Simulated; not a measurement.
System: antifluorite Mg₂Sn. Method: r²SCAN+rVV10 (PAW).

Numerical settings: plane-wave cutoff 600 eV, 20×20×20 k mesh, scalar-relativistic PAW data made under PBE.

Computed at the level's own relaxed cell.

Elastic tensor (GPa, Voigt notation, ions relaxed):

```
   89.5    25.7    25.7     0.0     0.0     0.0
   25.7    89.5    25.7     0.0     0.0     0.0
   25.7    25.7    89.5     0.0     0.0     0.0
    0.0     0.0     0.0    40.5     0.0     0.0
    0.0     0.0     0.0     0.0    40.5     0.0
    0.0     0.0     0.0     0.0     0.0    40.5
```

Worked from these constants: the tetragonal shear constant is C′ = (C11 − C12)/2 = 31.9 GPa against C44 = 40.5 GPa, so the tetragonal shear is the softer. The Zener ratio C44/C′ is 1.27 (1 for an isotropic solid), and the Cauchy pressure C12 − C44 is -14.8 GPa. With C11 + 2C12 = 140.9 GPa all three Born conditions hold; they don't test modes at the zone boundary.

Computed values are for the static lattice.
